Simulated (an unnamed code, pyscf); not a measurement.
`[C]1[CH2][CH2]1` [singlet] → `[CH2]=[C]=[CH2]`, a ring opening on the singlet surface: C–C broken, none formed. Single points on ωB97X-D3(BJ)/def2-SVP structures (PySCF, gas phase). Wave-function energies: unnamed code, frozen core, RHF references. In kJ/mol, from the reactant's lowest minimum found.

| level | barrier | reaction energy |
|---|---|---|
| B3LYP-D3(BJ)/def2-TZVP | 20.48 | -294.51 |
| r²SCAN/def2-TZVP | 26.40 | -287.48 |
| CCSD(T)/cc-pV(D+d)Z | 28.66 | -273.93 |
| CCSDT(Q)/cc-pV(D+d)Z | 27.26 | -274.11 |
| CCSD(T)/cc-pV(T+d)Z | 27.17 | -280.38 |
| CCSD(T)/cc-pV(Q+d)Z | 26.76 | -281.16 |

In cc-pV(D+d)Z, going from CCSD(T) to CCSDT(Q) shifts the barrier by -1.40 and the reaction energy by -0.18 kJ/mol. With HF in the quadruple-zeta basis and the correlation energy extrapolated as X⁻³ from X = 3, 4, CCSD(T) gives 27.42 and -281.45; adding the double-zeta shift gives ΔE‡ = 26.02 and ΔE = -281.64 kJ/mol, without core correlation, relativity or geometry relaxation at these levels. One saddle was located; it need not be the lowest between these sides. A restricted singlet here is unstable towards spin polarisation, as is usual where a triplet lies low; its energy is less safe.
